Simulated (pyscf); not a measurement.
Optimised with ωB97X-D3(BJ)/def2-SVP in PySCF.

Task: Estimate the classical barrier height and the reaction energy of F–SiH₂–O–SiH₃ → F–SiH: [singlet] + HO–SiH₃ at ωB97M-D3(BJ)/def2-TZVP. The step runs on the singlet surface, breaks O–Si, H–Si and forms H–O; take the reactant's lowest minimum found as zero.

Result: ΔE‡ = 5.41 eV, ΔE = +3.34 eV. Zero-point energy shifts the barrier by -0.17 eV. It is a multi-bond step, with an imaginary mode of 1004i cm⁻¹. On the product side the descent ends in an adduct with a O–Si contact (not fully relaxed), 0.77 eV under the separated species and 2.79 eV under the saddle at ωB97X-D3(BJ)/def2-TZVP. What is counted as broken (O–Si) persists as a longer contact in the product adduct; parting that adduct is a step of its own. At ωB97X-D3(BJ)/def2-TZVP the barrier from the zero used here is 5.63 eV. The same reactants have a lower exit, to F–Si:–O–SiH₃ [singlet] + H₂ (barrier +3.70 eV at ωB97M-D3(BJ)/def2-TZVP, against +5.41 eV here). One saddle was located; it need not be the lowest between these sides. The closed-shell solution at the saddle is unstable to symmetry breaking, while those of the reactant and both products are stable. A lower broken-symmetry solution therefore exists at the saddle, and the barrier given here is that of the closed-shell solution, likely too high; the reaction energy is not affected.
